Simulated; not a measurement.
## Scan of AlH4⁺, triplet

Starting geometry (PBE0/def2-TZVP stationary point for this spin, not checked as a minimum):

```xyz
5

Al    0.0000    0.0000    0.0000
H     0.6212    1.4104    0.6259
H    -0.6250   -1.4074    0.6289
H    -0.6299    1.4035   -0.6327
H     0.6337   -1.4065   -0.6222
```

From there all distances are scaled together; atoms are numbered as listed. Energies are in kJ/mol, counted from the starting geometry at the same level.

Basis cc-pVDZ. Correlated methods freeze the noble-gas cores. Active spaces: valence = (6e, 8o) chosen from the atoms' valence shells.

Runs in a small pair space aren't shown, since their orbitals change along the scan.

Full CI is exact within this basis and frozen core; it isn't the basis-set limit.

```
scale of all distances  full CI  unpaired electrons (full CI)  error CASSCF (valence space)  error NEVPT2 (valence space)  error MRCISD (valence space)  error MRCISD+Q (valence space)
                 0.884    100.3                          2.02                          15.2                           4.6                           0.3                            -0.1
                 1.000      0.0                          2.04                           0.0                           0.0                           0.0                             0.0
                 1.109     39.9                          2.07                         -16.7                          -5.5                          -0.5                             0.1
                 1.319    229.4                          2.35                         -51.3                         -17.8                          -1.3                             0.6
                 1.511    356.5                          3.40                         -85.7                         -27.8                          -1.6                             1.3
                 1.780    396.8                          4.02                        -111.7                         -35.3                          -3.5                            -0.2
                 1.976    400.1                          4.04                        -117.7                         -37.0                          -4.1                            -0.7
                 2.442    403.6                          4.06                        -121.4                         -38.0                          -4.3                            -0.9
```

Unpaired electrons are Σ n²(2−n)² over natural occupations. Errors are those of relative energies. In total energy the starting point itself misses full CI by: CASSCF (valence space) 126.2, NEVPT2 (valence space) 39.9, MRCISD (valence space) 4.5, MRCISD+Q (valence space) 1.1 kJ/mol.

Spread of the error over the points with a reference, to 2.442 (largest less smallest): MRCISD+Q (valence space) 2.3, MRCISD (valence space) 4.6, NEVPT2 (valence space) 42.7, CASSCF (valence space) 136.6 kJ/mol.

Going outwards, the relative energy of CASSCF (valence space) first misses by more than 4.2 kJ/mol (1 kcal/mol) at 1.109.

MRCISD+Q (valence space) stays parallel to the reference within 2.3 kJ/mol over the points shown. CASSCF lacks dynamic correlation, of which the bound molecule has more, so its curve rises 121.4 kJ/mol too little out to 2.442.

Timing: 168 timed runs behind this (inputs of 5 atoms) took 0.15 to 74 s of wall time each (median 2.2 s), on one thread of Arm Neoverse V2. Of these: PBE0/cc-pVDZ (8 runs), 0.69 to 3 s each; PBE/cc-pVDZ (8 runs), 0.69 to 6.5 s each. Launch command: `dft run in.yaml --threads 1 --pin off --events-out ev --progress --plain --max-ram 2393MiB`. This isn't a like-for-like benchmark. The hosts were shared with other jobs. The program was a development build.
